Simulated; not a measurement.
C3H6ClF can be A, `FCCCCl`, or B, `CC(C)(F)Cl`.

Program: an electronic-structure code. Geometries: PBE0-D4/def2-TZVP. ΔE: electronic, gas phase. CCSD(T)/CBS adds triple-zeta CCSD(T) − MP2 to the extrapolated MP2 energy (def2 sets, frozen cores). DFT in def2-TZVPP. B3LYP here is the variant with VWN-RPA as its local correlation; programs differ in this. Each species was taken in one conformer, which may not be the lowest.

Q: Which is lower in electronic energy at CCSD(T)/CBS, and by how much? (An estimate is asked.)

A: the program gave: B, by 7.6 kcal/mol.

Q: Give E(B) − E(A) in kcal/mol with ωB97M-V, PBE-D4, CCSD/def2-TZVPP, B3LYP, CCSD(T)/def2-TZVPP, MP2/def2-TZVPP, B2PLYP. (Best estimate.)

A: the program gave: ωB97M-V -8.1, PBE-D4 -8.0, CCSD/def2-TZVPP -6.9, B3LYP -6.7, CCSD(T)/def2-TZVPP -7.5, MP2/def2-TZVPP -8.1, B2PLYP -7.2. None reverses the order clearly.

Largest T1 diagnostic: 0.010.

In def2-TZVPP, CCSD(T) changes the Hartree–Fock value by −2.2 kcal/mol (the triples alone add −0.6 kcal/mol) and MP2 changes it by −2.8 kcal/mol.

Wall-clock times of runs on species here (11 atoms): PBE-D4/def2-TZVPP single point (2 runs), 2.1 to 2.5 s each; CCSD(T)/def2-TZVPP single point (2 runs), 2.4 to 2.8 min each. They ran on 4 threads of Arm Neoverse V1 or Arm Neoverse V2. The hosts were shared, and the program was a development build.
